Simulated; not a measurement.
We consider bcc Na, described by r²SCAN (PAW).

Numerical settings: plane-wave cutoff 600 eV, 22×22×22 k mesh, Fermi–Dirac smearing of a width set by the program, scalar-relativistic PAW data made under PBE.

Computed at the level's own relaxed cell.

Hill averages of the elastic tensor: K = 7.7 GPa, G = 3.1 GPa. Volume 37.629 Å³/atom, mean atomic mass 22.990 u.

### Question
Work out the density, the sound velocities of a polycrystal and the elastic Debye temperature at this level.

### Answer
ρ = 1.66054 × 22.990/37.629 = 1.015 g/cm³. v_l = √[(K + 4G/3)/ρ] = 3.414 km/s and v_t = √(G/ρ) = 1.748 km/s. The mean follows from 3/v_m³ = 1/v_l³ + 2/v_t³: v_m = 1.958 km/s. Θ_D = (ħ/k_B) v_m (6π²/V)^(1/3) = 76.38 K Å s/km × 1.958 × 1.1632 Å⁻¹ = 174 K, counting all atoms of the cell.
